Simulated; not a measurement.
A nudged elastic band was laid between two geometries of C2H5ClNOP (11 atoms, charge 0, multiplicity 1).

These are results of RKS PBE-D4/def2-SVP, not measurements.

```
movable images  : 5
climbing image  : yes
spring          : 5.0 eV/Å²
optimiser       : quadratic models (default)
start path      : through a guess of the saddle point
force threshold : 0.05 eV/Å
iteration limit : 60
end points      : relaxed
```

Initial state:

```xyz
11
Properties=species:S:1:pos:R:3
O 1.242 -2.860 -0.252
P 0.189 -2.036 0.735
N 0.257 -0.459 -0.047
C -0.600 0.459 0.195
C -0.509 1.788 -0.498
Cl -2.112 2.228 -1.210
H 1.973 -2.274 -0.538
H 1.078 -1.601 1.809
H -1.452 0.359 0.914
H -0.246 2.593 0.219
H 0.246 1.746 -1.304
```

Final state:

```xyz
11
Properties=species:S:1:pos:R:3
O 1.645 -2.585 0.089
P 0.256 -2.156 0.969
N 0.156 -0.554 0.335
C -0.601 0.523 0.587
C -0.475 1.738 -0.210
Cl -1.472 1.677 -1.832
H 1.403 -3.240 -0.594
H 0.887 -0.423 -0.387
H -1.421 0.404 1.311
H -0.871 2.628 0.308
H 0.560 1.930 -0.555
```

(1) What changes between the two ends?

(2) Give the energies along the band, and the barrier.

(3) What is the geometry of the highest image?

The band took 11 iterations and of the order of 3 core-minutes.

## Answers

(1) Bonds broken: P2–H8. Bonds formed: N3–H8.

(2) It converged. The highest image is number 4 of 0 to 6, 43.2 kcal/mol above the first end and 35.6 kcal/mol above the last; the last end lies 7.6 kcal/mol above the first. Neighbouring images differ by up to 1.4 eV, so the band resolves the path poorly. A vibrational analysis at the climbing image gives one clearly imaginary mode, 1170i cm⁻¹: a first-order saddle point. The orbitals stay closed-shell, which can raise the energy where a bond breaks towards radicals; this wasn't checked here.

| image | path coordinate (Å) | energy (kcal/mol) | P2–H8 (Å) | N3–H8 (Å) |
| --- | --- | --- | --- | --- |
| 0 | 0.00 | 0.0 | 1.46 | 2.33 |
| 1 | 0.63 | 0.3 | 1.46 | 2.31 |
| 2 | 1.26 | 2.5 | 1.46 | 2.22 |
| 3 | 1.89 | 13.3 | 1.46 | 1.88 |
| 4 | 2.52 | 43.2 | 1.70 | 1.20 |
| 5 | 3.53 | 12.0 | 2.25 | 1.03 |
| 6 | 4.55 | 7.6 | 2.29 | 1.04 |

(3) 
```xyz
11
Properties=species:S:1:pos:R:3
O 1.345 -2.906 -0.054
P 0.362 -2.120 1.046
N 0.226 -0.570 0.218
C -0.620 0.438 0.405
C -0.455 1.692 -0.356
Cl -1.724 1.831 -1.708
H 1.304 -2.461 -0.927
H 1.205 -0.646 0.912
H -1.492 0.347 1.084
H -0.616 2.600 0.256
H 0.530 1.736 -0.855
```

The run took 95 s on 2 threads of Intel(R) Xeon(R) Platinum 8488C (Sapphire Rapids), with other jobs on the host, peak memory 0.18 GiB.
